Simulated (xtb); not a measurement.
xtb input (GFN2-xTB):

```bash
xtb mol.xyz --gfn 2 --ohess tight --chrg -1 --uhf 1
```
mol.xyz:
```
2

Na    -0.69933177    -0.58575125    -0.65133725
Cl     0.71339876     0.62595668     0.64168103
```

End of the output:

```
   ------------------------------------------------------------------------
       1     85.52    -1.12102 ( 89.54%)    -0.89698 ( 10.46%)    -1.09758
   ------------------------------------------------------------------------

   temp. (K)  partition function   enthalpy   heat capacity  entropy
                                   cal/mol     cal/K/mol   cal/K/mol   J/K/mol
 298.15  VIB   2.96                  478.621      1.858      3.681
         ROT  0.194E+04              592.502      1.987     17.030
         INT  0.573E+04             1071.122      3.846     20.712
         TR   0.432E+27             1481.254      4.968     38.100
         TOT                        2552.3761     8.8137    58.8113   246.0664

       T/K    H(0)-H(T)+PV         H(T)/Eh          T*S/Eh         G(T)/Eh
   ------------------------------------------------------------------------
    298.15    0.406747E-02    0.426231E-02    0.279431E-01   -0.236808E-01
   ------------------------------------------------------------------------

         :::::::::::::::::::::::::::::::::::::::::::::::::::::
         ::                  THERMODYNAMIC                  ::
         :::::::::::::::::::::::::::::::::::::::::::::::::::::
         :: total free energy          -4.987657997487 Eh   ::
         ::.................................................::
         :: total energy               -4.963977167160 Eh   ::
         :: zero point energy           0.000194839984 Eh   ::
         :: G(RRHO) w/o ZPVE           -0.023875670311 Eh   ::
         :: G(RRHO) contrib.           -0.023680830327 Eh   ::
         :::::::::::::::::::::::::::::::::::::::::::::::::::::

optimized geometry written to: xtbopt.xyz

           -------------------------------------------------
          | TOTAL ENERGY               -4.963977167160 Eh   |
          | TOTAL ENTHALPY             -4.959714856965 Eh   |
          | TOTAL FREE ENERGY          -4.987657997487 Eh   |
Note: The following floating-point exceptions are signalling: IEEE_UNDERFLOW_FLAG IEEE_DENORMAL
normal termination of xtb
          | GRADIENT NORM               0.000001205503 Eh/α |
          | HOMO-LUMO GAP               2.757571966737 eV   |
           -------------------------------------------------

------------------------------------------------------------------------
------------------------------------------------------------------------
 total:
 SCF:
 ANC optimizer:
 analytical hessian:
```
